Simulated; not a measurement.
Input (CCSD(T,full)/cc-pwCVTZ): A basis named .json is the Basis Set Exchange file of that set.

Input:
```yaml
crystal:
  periodic: [false, false, false]
  atoms:
    - {symbol: C, position_ang: [-0.00000000, -0.00000000, -0.63123354]}
    - {symbol: N, position_ang: [0.00000000, 0.00000000, 0.54105732]}
basis:
  gaussian:
    orbitals: cc-pwCVTZ.json
total_charge: 1
magnetization: {spin_polarized: false}
correlation: {method: ccsd_t, frozen_orbitals: {C: 0, N: 0}}
```

Output:

```
Functional definition: HF
integrals: 0.07 GiB planned
519 factors; integrals over basis functions are off by at most 1.3e-3 eV
mean field: 0.13 GiB planned
mean field evaluation 1: about -2487.4755 eV, gradient 5.5e1 eV
mean field evaluation 2: about -2487.4813 eV, gradient 5.5e1 eV
mean field evaluation 4: about -2493.6383 eV, gradient 3.2e0 eV
mean field evaluation 8: about -2493.6790 eV, gradient 6.5e-1 eV
mean field evaluation 16: about -2493.6928 eV, gradient 2.1e-6 eV
mean field evaluation 32: about -2493.6326 eV, gradient 3.2e0 eV
mean field evaluation 64: about -2493.6928 eV, gradient 9.3e-3 eV
mean field evaluation 96: about -2493.9934 eV, gradient 1.1e0 eV
mean field evaluation 128: about -2493.9894 eV, gradient 1.4e-5 eV
mean field evaluation 160: about -2494.1488 eV, gradient 5.3e-2 eV
mean field evaluation 192: about -2493.9894 eV, gradient 3.6e-3 eV
mean field evaluation 224: about -2487.1006 eV, gradient 2.0e1 eV
mean field evaluation 256: about -2493.6840 eV, gradient 5.5e-1 eV
mean field evaluation 288: about -2480.6572 eV, gradient 5.4e1 eV
mean field -2494.14880236 eV, -91.6582778920 hartree, gradient 3.9e-6 eV, S^2 0.000000; 12 other end points of the search recorded, 0 dependent functions left out; unrestricted orbitals would lower it
mean field evaluation 320: about -2494.1455 eV, gradient 1.4e-1 eV
determinant -2494.14880236 eV, -91.6582778920 hartree, with singles and doubles -2505.90389468 eV, -92.0902695668 hartree
determinant -2493.98935222 eV, -91.6524182076 hartree, with singles and doubles -2504.07062163 eV, -92.0228980249 hartree
determinant -2493.69279145 eV, -91.6415198001 hartree, with singles and doubles -2506.91631099 eV, -92.1274751799 hartree
mean field evaluation 352: about -2493.6928 eV, gradient 2.0e-2 eV
mean field evaluation 384: about -2496.7863 eV, gradient 7.4e0 eV
mean field evaluation 416: about -2496.9876 eV, gradient 1.7e-3 eV
mean field evaluation 448: about -2496.9816 eV, gradient 7.2e-1 eV
unrestricted determinant -2497.32967788 eV, -91.7751729112 hartree, S^2 1.6160
reference -2493.69279145 eV, -91.6415198001 hartree; 6, 6 occupied and 80, 80 virtual orbitals, 519 factors
second order -13.44926335 eV of doubles, -0.00000000 eV of singles
coupled cluster: 0.18 GiB planned
cycle   1  -13.06690802 eV  change    -2.3e0 eV  update   3.2e-2
cycle   2  -13.17075893 eV  change   -1.0e-1 eV  update   8.5e-3
cycle   3  -13.14373070 eV  change    2.7e-2 eV  update   5.7e-3
cycle   4  -13.13881632 eV  change    4.9e-3 eV  update   2.1e-3
cycle   5  -13.14027647 eV  change   -1.5e-3 eV  update   1.5e-3
cycle   6  -13.13908439 eV  change    1.2e-3 eV  update   5.7e-4
cycle   7  -13.14001979 eV  change   -9.4e-4 eV  update   2.3e-4
cycle   8  -13.14090792 eV  change   -8.9e-4 eV  update   1.2e-4
cycle   9  -13.14127681 eV  change   -3.7e-4 eV  update   5.2e-5
cycle  10  -13.14141746 eV  change   -1.4e-4 eV  update   1.4e-5
cycle  11  -13.14142398 eV  change   -6.5e-6 eV  update   2.8e-6
coupled cluster: 0.18 GiB planned
perturbative correction -1.16836549 eV, -0.0429366398 hartree
Total energy: -2508.00258092 eV, -92.1673948636 hartree
```
